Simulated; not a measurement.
Input file:

```yaml
crystal:
  periodic: [false, false, false]
  atoms:
    - {symbol: Si, position_ang: [0.000000, 0.000000, 0.000000]}
    - {symbol: Al, position_ang: [0.000000, 0.000000, 2.416200]}
basis:
  gaussian: {orbitals: cc-pVDZ}
magnetization: {spin_polarized: false, initial_magnetization: 3}
correlation: {method: ccsd_t, electrons: outside_noble_gas}
```

```sh
$ dft run in.yaml --threads 1 --pin off --events-out ev --progress --plain --max-ram 2393MiB
```

Output:

```
367 factors; integrals over basis functions are off by at most 7.1e-4 eV
mean field evaluation 1: about -14442.8225 eV, gradient 3.8e0 eV
mean field evaluation 2: about -14442.9050 eV, gradient 4.2e0 eV
mean field evaluation 4: about -14443.1952 eV, gradient 1.1e0 eV
mean field evaluation 8: about -14443.2283 eV, gradient 2.5e-1 eV
mean field evaluation 16: about -14443.2366 eV, gradient 1.8e-5 eV
mean field evaluation 32: about -14441.7446 eV, gradient 7.3e0 eV
mean field evaluation 64: about -14440.0800 eV, gradient 4.0e-4 eV
mean field evaluation 96: about -14440.8817 eV, gradient 1.9e-2 eV
mean field evaluation 128: about -14439.4118 eV, gradient 6.3e0 eV
mean field -14443.23664562 eV, -530.7791567490 hartree, gradient 2.6e-6 eV, S^2 3.750000; 5 other end points of the search recorded, 0 dependent functions left out
mean field evaluation 160: about -14443.2723 eV, gradient 5.0e-1 eV
determinant -14443.23664562 eV, -530.7791567490 hartree, with singles and doubles -14446.82066055 eV, -530.9108668684 hartree
determinant -14440.88176324 eV, -530.6926164180 hartree, with singles and doubles -14444.19752993 eV, -530.8144685962 hartree
determinant -14440.68489189 eV, -530.6853815291 hartree, with singles and doubles -14444.39108657 eV, -530.8215816717 hartree
determinant -14440.07999464 eV, -530.6631519653 hartree, with singles and doubles -14443.76278668 eV, -530.7984920763 hartree
10 core orbitals not correlated: weight in the atoms' cores, before any rotation towards them, 1.000 or more for the frozen orbitals, at most 0.000 for the correlated occupied ones
reference -14443.23664562 eV, -530.7791567490 hartree; 5, 2 occupied and 21, 24 virtual orbitals, 367 factors
second order -2.76280730 eV of doubles, -0.02843341 eV of singles
cycle   1  -3.58397933 eV  change    3.6e-5 eV  update   1.5e-3
cycle   2  -3.58408276 eV  change   -1.0e-4 eV  update   9.9e-4
cycle   3  -3.58410266 eV  change   -2.0e-5 eV  update   4.6e-4
cycle   4  -3.58423767 eV  change   -1.4e-4 eV  update   2.6e-4
cycle   5  -3.58451662 eV  change   -2.8e-4 eV  update   7.7e-5
cycle   6  -3.58458055 eV  change   -6.4e-5 eV  update   2.3e-5
cycle   7  -3.58458321 eV  change   -2.7e-6 eV  update   9.8e-6
cycle   8  -3.58457833 eV  change    4.9e-6 eV  update   3.5e-6
perturbative correction -0.15875904 eV, -0.0058342870 hartree
Total energy: -14446.97998298 eV, -530.9167218597 hartree
```

For the same geometry and basis full CI lies 58.1 meV lower.

Ran on 1 thread of Arm Neoverse N1, shared host: 2.2 s wall, 0.08 GiB peak host memory.
